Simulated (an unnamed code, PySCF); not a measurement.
A molecule has these computed properties:

- orbital gap (ωB97X/def2-TZVPD, PySCF; gas phase, geometry TPSSh-D3(BJ)/def2-TZVP) = 14.51 eV
- highest occupied level (ωB97X/def2-TZVPD, PySCF; gas phase, geometry TPSSh-D3(BJ)/def2-TZVP) = -14.33 eV
- dipole moment (PBE/def2-TZVPD, PySCF; gas phase, geometry TPSSh-D3(BJ)/def2-TZVP) = 0.00 D
- mean static polarisability (PBE/def2-TZVPD, PySCF; gas phase, geometry TPSSh-D3(BJ)/def2-TZVP) = 23.1 bohr³
- mean static polarisability (B3LYP/def2-TZVPD, PySCF; gas phase, geometry B3LYP-D3(BJ)/def2-TZVP) = 21.2 bohr³
- vertical electron affinity (to the doublet; negative means unbound) (RI-MP2/CBS(aug-cc-pV(T+d)Z,aug-cc-pV(Q+d)Z)+[CCSD(T)-MP2]/aug-cc-pV(T+d)Z, the unnamed code; geometry B3LYP-D3(BJ)/def2-TZVP (unnamed code). Frozen core, no spin-orbit coupling) = 0.091 eV
- mean static polarisability (ωB97X/def2-TZVPD, PySCF; gas phase, geometry TPSSh-D3(BJ)/def2-TZVP) = 21.0 bohr³
- dipole moment (B3LYP/def2-TZVPD, PySCF; gas phase, geometry B3LYP-D3(BJ)/def2-TZVP) = 0.00 D
- orbital gap (PBE/def2-TZVPD, PySCF; gas phase, geometry TPSSh-D3(BJ)/def2-TZVP) = 7.11 eV

Question: Which substance is it?
A. H3AlO3 (SMILES [OH][Al]([OH])[OH])
B. AlF3 (SMILES [F][Al]([F])[F])
C. F2Ga (SMILES [F][Ga][F], multiplicity 2)
D. FZn (SMILES [F][Zn], multiplicity 2)

Answer: B, AlF3 (SMILES [F][Al]([F])[F]). The others differ: F2Ga (SMILES [F][Ga][F], multiplicity 2) has dipole moment 2.34 D (PBE/def2-TZVPD, PySCF; gas phase, geometry r2SCAN-D4/def2-TZVP) and mean static polarisability 32.8 bohr³ (PBE/def2-TZVPD, PySCF; gas phase, geometry r2SCAN-D4/def2-TZVP); FZn (SMILES [F][Zn], multiplicity 2) has dipole moment 2.80 D (PBE/def2-TZVPD, PySCF; gas phase, geometry r2SCAN-D4/def2-TZVPD) and mean static polarisability 33.6 bohr³ (PBE/def2-TZVPD, PySCF; gas phase, geometry r2SCAN-D4/def2-TZVPD); H3AlO3 (SMILES [OH][Al]([OH])[OH]) has orbital gap 5.72 eV (PBE/def2-TZVPD, PySCF; gas phase, geometry B3LYP-D3(BJ)/def2-SVP) and highest occupied level -11.66 eV (ωB97X/def2-TZVPD, PySCF; gas phase, geometry B3LYP-D3(BJ)/def2-SVP).
